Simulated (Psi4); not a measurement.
# M06-L/def2-TZVPPD run of BF (SMILES [B]F)

What is the energy change on altering one bond length of BF at M06-L/def2-TZVPPD? 

The results are computed with Psi4 1.11.

**1. The system as given**

BF has 2 atoms, charge 0, and is taken as a singlet. As SMILES, `[B]F`. Geometry: relaxed at PBE0-D4/def2-TZVP.

Bond lengths: B1–F2 1.263 Å.

**2. Energy and forces at M06-L/def2-TZVPPD**

run.py

```python
import psi4

psi4.set_memory(2200000000)
psi4.set_num_threads(1)
psi4.core.set_output_file('output.dat', False)

m = psi4.geometry("""
B      0.00000000     0.00000000    -0.01766894
F      0.00000000     0.00000000     2.36922523
units bohr
symmetry c1
no_reorient
no_com
""")

options = {'basis': 'def2-TZVPPD', 'reference': 'rks', 'puream': True, 'e_convergence': 1e-09, 'd_convergence': 1e-08, 'scf_type': 'pk', 'dft_radial_points': 99, 'dft_spherical_points': 590}
psi4.set_options(options)

e_tot, wfn = psi4.gradient('m06-l', return_wfn=True)
psi4.oeprop(wfn, 'DIPOLE', 'WIBERG_LOWDIN_INDICES', 'MULLIKEN_CHARGES', title='M06-L')
print('gradient / Eh bohr^-1')
print(e_tot.np.round(6))
print(f'energy = {wfn.energy():.10f} Eh')
```

Run with:

```console
$ python run.py
```

output.dat:

```text
[...]
  Running in c1 symmetry.
[...]
  Nuclear repulsion =   18.852951490513714
[...]
  Multiplicity = 1
[...]
  Nalpha       = 7
  Nbeta        = 7
[...]
    Number of basis functions: 77
[...]
   @RKS iter   1:  -124.65429479307417   -3.88773e-01   4.60265e-03 DIIS/ADIIS
[...]
   @RKS iter  10:  -124.69214032293002   -1.08002e-12   1.23394e-09 DIIS
[...]
    Orbital Energies [Eh]
    ---------------------
    Doubly Occupied:
       1A    -24.583985     2A     -6.740773     3A     -1.277482
       4A     -0.575475     5A     -0.483409     6A     -0.483409
       7A     -0.254148
[...]
  @RKS Final Energy:  -124.69214032293002
   => Energetics <=
    Nuclear Repulsion Energy =             18.8529514905137141
    One-Electron Energy =                -208.9626697042384080
    Two-Electron Energy =                  79.8576443773480094
    DFT Exchange-Correlation Energy =     -14.4400664865533184
    Empirical Dispersion Energy =           0.0000000000000000
    VV10 Nonlocal Energy =                  0.0000000000000000
    Total Energy =                       -124.6921403229300154
[...]
  -Total Gradient:
     Atom            X                  Y                   Z
    ------   -----------------  -----------------  -----------------
       1        0.000000000109     0.000000000150    -0.001815246203
       2       -0.000000000110    -0.000000000150     0.001719010880
[...]
 Multipole Moments:
 ------------------------------------------------------------------------------------
     Multipole            Electronic (a.u.)      Nuclear  (a.u.)        Total (a.u.)
 ------------------------------------------------------------------------------------
 L = 1.  Multiply by 2.5417464519 to convert [e a0] to [Debye]
 Dipole X            :          0.0000000            0.0000000            0.0000000
 Dipole Y            :          0.0000000            0.0000000            0.0000000
 Dipole Z            :        -20.7979826           21.2346824            0.4366998
 Magnitude           :                                                    0.4366998
[...]
  Mulliken Charges: (a.u.)
   Center  Symbol    Alpha    Beta     Spin     Total
       1     B     2.50829  2.50829  0.00000 -0.01659
       2     F     4.49171  4.49171  0.00000  0.01659
   Total alpha =  7.00000, Total beta =  7.00000, Total charge =  0.00000
  Wiberg Bond Indices using Orthogonal Lowdin Orbitals:
[...]
```

On the terminal:

```text
gradient / Eh bohr^-1
[[ 0.        0.       -0.001815]
 [-0.       -0.        0.001719]]
energy = -124.6921403229 Eh
```

It took 18 s on 1 thread of Intel Xeon at 2.50GHz (Skylake/Cascade Lake), shared host; peak memory 0.88 GiB.

**3. The distorted shape: the energy at M06-L/def2-TZVPPD**

bf.xyz

```xyz
2
BF
B      0.000000     0.000000    -0.198860
F      0.000000     0.000000     1.253740
```

bf.py

```python
import psi4

psi4.set_memory('2200 MB')
psi4.set_num_threads(1)
psi4.set_output_file('bf.out', False)

with open('bf.xyz') as f:
    atoms = ''.join(f.readlines()[2:])
molecule = psi4.geometry('0 1\n' + atoms + 'symmetry c1')

psi4.set_options({
    'basis': 'def2-TZVPPD',
    'reference': 'rks',
    'puream': True,
    'e_convergence': 1e-09,
    'd_convergence': 1e-08,
    'scf_type': 'pk',
    'dft_radial_points': 99,
    'dft_spherical_points': 590,
})

result, w = psi4.energy('m06-l', return_wfn=True)
psi4.oeprop(w, 'DIPOLE', 'WIBERG_LOWDIN_INDICES', 'MULLIKEN_CHARGES')
print(f'total energy {result:.8f} hartree = {result * 27.211386:.5f} eV')
```

Run with:

```console
$ python bf.py
```

bf.out:

```text
[...]
  Running in c1 symmetry.
[...]
  Nuclear repulsion =   16.393346055452298
[...]
  Multiplicity = 1
[...]
  Nalpha       = 7
  Nbeta        = 7
[...]
    Number of basis functions: 77
[...]
   @RKS iter   1:  -124.62980349200753   -4.94725e-01   4.72072e-03 ADIIS/DIIS
[...]
   @RKS iter  10:  -124.66938134802058   -8.95284e-13   2.02169e-09 DIIS
[...]
    Orbital Energies [Eh]
    ---------------------
    Doubly Occupied:
       1A    -24.543621     2A     -6.778166     3A     -1.199015
       4A     -0.522015     5A     -0.422782     6A     -0.422782
       7A     -0.276761
[...]
  @RKS Final Energy:  -124.66938134802058
   => Energetics <=
    Nuclear Repulsion Energy =             16.3933460554522981
    One-Electron Energy =                -204.5133989176158025
    Two-Electron Energy =                  77.8115647763832641
    DFT Exchange-Correlation Energy =     -14.3608932622403369
    Empirical Dispersion Energy =           0.0000000000000000
    VV10 Nonlocal Energy =                  0.0000000000000000
    Total Energy =                       -124.6693813480205790
[...]
 Multipole Moments:
 ------------------------------------------------------------------------------------
     Multipole            Electronic (a.u.)      Nuclear  (a.u.)        Total (a.u.)
 ------------------------------------------------------------------------------------
 L = 1.  Multiply by 2.5417464519 to convert [e a0] to [Debye]
 Dipole X            :          0.0000000            0.0000000            0.0000000
 Dipole Y            :          0.0000000            0.0000000            0.0000000
 Dipole Z            :         -0.3440241            0.3742995            0.0302755
 Magnitude           :                                                    0.0302755
[...]
  Mulliken Charges: (a.u.)
   Center  Symbol    Alpha    Beta     Spin     Total
       1     B     2.39759  2.39759  0.00000  0.20483
       2     F     4.60241  4.60241  0.00000 -0.20483
   Total alpha =  7.00000, Total beta =  7.00000, Total charge = -0.00000
  Wiberg Bond Indices using Orthogonal Lowdin Orbitals:
[...]
```

The script printed:

```text
total energy -124.66938135 hartree = -3392.42666 eV
```

It took 14 s on 1 thread of Intel Xeon at 2.50GHz (Skylake/Cascade Lake), shared host; peak memory 0.87 GiB.

**4. Results**

At M06-L/def2-TZVPPD:

```
                                                         quantity          value
                                        first shape: total energy  -124.69214 Eh
                                       first shape: dipole moment         1.11 D
                                         first shape: HOMO energy       -6.92 eV
                                         first shape: LUMO energy       -1.62 eV
                                       first shape: HOMO–LUMO gap        5.30 eV
                            first shape: largest force on an atom     0.093 eV/Å
                                    distorted shape: total energy  -124.66938 Eh
                                   distorted shape: dipole moment         0.08 D
                                     distorted shape: HOMO energy       -7.53 eV
                                     distorted shape: LUMO energy       -2.48 eV
                                   distorted shape: HOMO–LUMO gap        5.05 eV
energy change with the B1–F2 bond stretched from 1.263 to 1.453 Å       0.619 eV
```

With the B1–F2 bond stretched from 1.263 to 1.453 Å the energy rises by 0.62 eV (14.3 kcal/mol). The first shape isn't relaxed at this level, so the change isn't measured from a minimum.
